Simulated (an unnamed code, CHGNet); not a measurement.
# How the volume per atom of HfO₂ (P2₁/c, No. 14) moves with the method

No measured value is used here.

| level (code) | value (Å³/atom) |
|---|---|
| CHGNet 0.3.0 | 11.71 |
| LDA (unnamed code) | 11.12 |
| BLYP (unnamed code) | 12.16 |
| PBE (unnamed code) | 11.83 |
| PBEsol (unnamed code) | 11.42 |
| PBE-D3(BJ) (unnamed code) | 11.63 |
| PBE-D4 (unnamed code) | 11.65 |
| PBEsol-D3(BJ) (unnamed code) | 11.22 |
| rVV10 (unnamed code) | 11.95 |
| r²SCAN (unnamed code) | 11.53 |
| r²SCAN-D4 (unnamed code) | 11.47 |
| r²SCAN+rVV10 (unnamed code) | 11.41 |

Density-functional levels without +SOC have no spin–orbit coupling. CHGNet 0.3.0, LDA, BLYP, PBE, PBEsol, PBE-D3(BJ), PBE-D4, PBEsol-D3(BJ), rVV10, r²SCAN, r²SCAN-D4, r²SCAN+rVV10: the relaxation could not lower the start's symmetry, which is that of monoclinic hafnia, the stable phase at ambient conditions. Cutoffs differ between the levels. The unnamed code's density-functional and Hartree–Fock values are scalar-relativistic unless marked +SOC, with PAW data made under PBE.

Machine-learned potentials (CHGNet 0.3.0) are trained on DFT data: a solid inside that data is no test of them.

The unnamed code is a quantum-chemistry and plane-wave program.
